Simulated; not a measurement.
**Nudged elastic band run: H₄OSi**

Input:

```yaml
crystal:
  periodic: [false, false, false]
  atoms:
    - { symbol: Si, position_ang: [0.302121, -0.020314, 0.083176] }
    - { symbol: O, position_ang: [0.588895, -0.113652, 1.705496] }
    - { symbol: H, position_ang: [-0.166007, -0.174295, 2.28713] }
    - { symbol: H, position_ang: [1.618776, 0.054224, -0.566817] }
    - { symbol: H, position_ang: [-0.49251, 1.17612, -0.271667] }
    - { symbol: H, position_ang: [-0.430776, -1.203482, -0.418717] }
basis:
  gaussian: { orbitals: "6-31G*" }
hamiltonian:
  xc: { name: BHLYP }
neb:
  order_check: false
  images: 5
  f_tol: 0.05
  max_iterations: 60
  final_atoms:
    - { symbol: Si, position_ang: [0.0220004, 0.16935995, -0.73897953] }
    - { symbol: O, position_ang: [0.93838051, 0.13454871, 1.13307461] }
    - { symbol: H, position_ang: [0.41827096, -0.30847152, 1.80823138] }
    - { symbol: H, position_ang: [1.79504939, -0.29647838, 1.09282285] }
    - { symbol: H, position_ang: [-1.00938103, 1.09920744, -0.14470356] }
    - { symbol: H, position_ang: [-0.74382123, -1.0795652, -0.33184475] }
  initial_path:
    images:
      - { positions_ang: [[0.302121, -0.020314, 0.083176], [0.588895, -0.113652, 1.705496], [-0.166007, -0.174295, 2.28713], [1.618776, 0.054224, -0.566817], [-0.49251, 1.17612, -0.271667], [-0.430776, -1.203482, -0.418717]] }
      - { positions_ang: [[0.20215112, -0.01331114, 0.0551046], [0.73697059, -0.07635765, 1.66068543], [-0.07003744, -0.21053991, 2.15928816], [1.62242092, 0.03593458, -0.26927075], [-0.55584879, 1.18177122, -0.34411657], [-0.5151574, -1.19889609, -0.44308988]] }
      - { positions_ang: [[0.10218124, -0.00630828, 0.02703321], [0.88504618, -0.03906331, 1.61587486], [0.02593213, -0.24678482, 2.03144633], [1.62606584, 0.01764515, 0.02827551], [-0.61918758, 1.18742243, -0.41656615], [-0.59953881, -1.19431018, -0.46746275]] }
      - { positions_ang: [[0.00221136, 0.00069457, -0.00103819], [1.03312176, -0.00176896, 1.57106429], [0.12190169, -0.28302972, 1.90360449], [1.62971075, -0.00064427, 0.32582176], [-0.68252637, 1.19307365, -0.48901572], [-0.68392021, -1.18972427, -0.49183563]] }
      - { positions_ang: [[0.00880771, 0.05691637, -0.24701864], [1.00154134, 0.04367026, 1.42506773], [0.22069145, -0.29151032, 1.87181346], [1.68482363, -0.09925564, 0.58148879], [-0.79147792, 1.16178491, -0.374245], [-0.70388722, -1.15300458, -0.43850534]] }
      - { positions_ang: [[0.01540406, 0.11313816, -0.49299908], [0.96996092, 0.08910949, 1.27907117], [0.31948121, -0.29999092, 1.84002242], [1.73993651, -0.19786701, 0.83715582], [-0.90042947, 1.13049618, -0.25947428], [-0.72385423, -1.11628489, -0.38517504]] }
      - { positions_ang: [[0.0220004, 0.16935995, -0.73897953], [0.93838051, 0.13454871, 1.13307461], [0.41827096, -0.30847152, 1.80823138], [1.79504939, -0.29647838, 1.09282285], [-1.00938103, 1.09920744, -0.14470356], [-0.74382123, -1.0795652, -0.33184475]] }
```

Launched with:

```bash
$ dft run input.yaml --threads 1 --pin off --max-ram 2048MiB --backend cpu --events-out ev --progress --plain --runs-dir out
```

Output, in part (warnings, iteration lines, the closing report on the highest movable image, with atoms numbered from 0):

```
NEB end point (image 0): max|allowed force component| = 2.476e-2 eV/Å (the criterion of neb.relax_end_points is 1.000e-2)
NEB end point (image 6): max|allowed force component| = 9.189e-3 eV/Å (the criterion of neb.relax_end_points is 1.000e-2)
NEB iter   1: max|band force component| = 6.565e0 eV/Å  barrier→ = 5.3933 eV  barrier← = 2.8792 eV  Δτ_max = 0.1910 Å  (153 SCF iters)
NEB iter   2: max|band force component| = 3.420e0 eV/Å  barrier→ = 4.2143 eV  barrier← = 1.7003 eV  Δτ_max = 0.1921 Å  (130 SCF iters)
NEB iter   3: max|band force component| = 1.995e0 eV/Å  barrier→ = 3.7583 eV  barrier← = 1.2443 eV  Δτ_max = 0.1854 Å  (134 SCF iters)
NEB iter   4: max|band force component| = 8.882e-1 eV/Å  barrier→ = 3.6590 eV  barrier← = 1.1450 eV  Δτ_max = 0.1884 Å  (133 SCF iters)
NEB iter   5: max|band force component| = 6.269e-1 eV/Å  barrier→ = 3.5728 eV  barrier← = 1.0587 eV  Δτ_max = 0.1957 Å  (131 SCF iters)
NEB iter   6: max|band force component| = 1.132e0 eV/Å  barrier→ = 3.3798 eV  barrier← = 0.8658 eV  Δτ_max = 0.0995 Å  (137 SCF iters)
NEB iter   7: max|band force component| = 9.275e-1 eV/Å  barrier→ = 3.1479 eV  barrier← = 0.6338 eV  Δτ_max = 0.1022 Å  (124 SCF iters)
NEB iter   8: max|band force component| = 5.014e-1 eV/Å  barrier→ = 3.0670 eV  barrier← = 0.5529 eV  Δτ_max = 0.1014 Å  (125 SCF iters)
NEB iter   9: max|band force component| = 1.074e0 eV/Å  barrier→ = 2.9688 eV  barrier← = 0.4547 eV  CI = image 4  Δτ_max = 0.0992 Å  (119 SCF iters)
NEB iter  10: max|band force component| = 1.169e0 eV/Å  barrier→ = 3.0222 eV  barrier← = 0.5081 eV  CI = image 4  Δτ_max = 0.1954 Å  (122 SCF iters)
NEB iter  11: max|band force component| = 1.564e0 eV/Å  barrier→ = 3.1429 eV  barrier← = 0.6289 eV  CI = image 4  Δτ_max = 0.1992 Å  (123 SCF iters)
NEB iter  12: max|band force component| = 2.374e0 eV/Å  barrier→ = 3.5582 eV  barrier← = 1.0441 eV  CI = image 4  Δτ_max = 0.1959 Å  (127 SCF iters)
NEB iter  13: max|band force component| = 1.770e0 eV/Å  barrier→ = 3.5373 eV  barrier← = 1.0233 eV  CI = image 4  Δτ_max = 0.1062 Å  (127 SCF iters)
NEB iter  14: max|band force component| = 1.009e0 eV/Å  barrier→ = 3.7993 eV  barrier← = 1.2852 eV  CI = image 4  Δτ_max = 0.1718 Å  (121 SCF iters)
NEB iter  15: max|band force component| = 1.445e0 eV/Å  barrier→ = 3.7714 eV  barrier← = 1.2574 eV  CI = image 4  Δτ_max = 0.0605 Å  (123 SCF iters)
NEB iter  16: max|band force component| = 1.788e-1 eV/Å  barrier→ = 3.7898 eV  barrier← = 1.2758 eV  CI = image 4  Δτ_max = 0.0231 Å  (119 SCF iters)
NEB iter  17: max|band force component| = 1.050e-1 eV/Å  barrier→ = 3.7857 eV  barrier← = 1.2717 eV  CI = image 4  Δτ_max = 0.0247 Å  (118 SCF iters)
NEB iter  18: max|band force component| = 8.379e-2 eV/Å  barrier→ = 3.7845 eV  barrier← = 1.2705 eV  CI = image 4  Δτ_max = 0.0069 Å  (116 SCF iters)
NEB iter  19: max|band force component| = 6.843e-2 eV/Å  barrier→ = 3.7842 eV  barrier← = 1.2702 eV  CI = image 4  Δτ_max = 0.0068 Å  (96 SCF iters)
NEB iter  20: max|band force component| = 1.500e-2 eV/Å  barrier→ = 3.7841 eV  barrier← = 1.2700 eV  CI = image 4  Δτ_max = 0.0000 Å  (209 SCF iters)
Total energy: -9985.01508757 eV, -366.9425363820 hartree
Atom 0 at     0.156373     0.044684    -0.330107 Å, force    -0.002660     0.003262     0.001457 eV/Å
Atom 1 at     0.692667     0.183097     1.480955 Å, force    -0.001739     0.000337    -0.008862 eV/Å
Atom 2 at     0.557968    -0.627013     1.985674 Å, force     0.001277     0.000112    -0.000887 eV/Å
Atom 3 at     1.524080    -0.021455     0.538505 Å, force     0.005314    -0.002191     0.007584 eV/Å
Atom 4 at    -0.708080     1.232291    -0.535812 Å, force    -0.001066    -0.001188     0.000493 eV/Å
Atom 5 at    -0.802509    -1.093003    -0.320614 Å, force    -0.001126    -0.000331     0.000215 eV/Å
Dipole moment:    -0.027173    -0.303080     0.177396 e Å
```

The forces met the threshold. Neighbouring images differ by up to 2.4 eV, so the band resolves the path poorly. A vibrational analysis at the climbing image gives one clearly imaginary mode, 1749i cm⁻¹: a first-order saddle point. The orbitals stay closed-shell, which can raise the energy where a bond breaks towards radicals; this wasn't checked here.

Final band (atoms are numbered from 1 in the order of the input):

| image | path coordinate (Å) | energy (eV) | Si1–H4 (Å) | O2–H4 (Å) |
| --- | --- | --- | --- | --- |
| 0 | 0.00 | 0.00 | 1.47 | 2.50 |
| 1 | 0.62 | 0.02 | 1.48 | 2.58 |
| 2 | 1.24 | 0.02 | 1.48 | 2.52 |
| 3 | 1.86 | 1.34 | 1.47 | 1.94 |
| 4 | 2.49 | 3.78 | 1.62 | 1.27 |
| 5 | 3.13 | 2.64 | 2.28 | 0.96 |
| 6 | 3.78 | 2.51 | 2.59 | 0.96 |

The run took 88 s on 1 thread of Arm Neoverse V2, with other jobs on the host, peak memory 0.088 GiB.
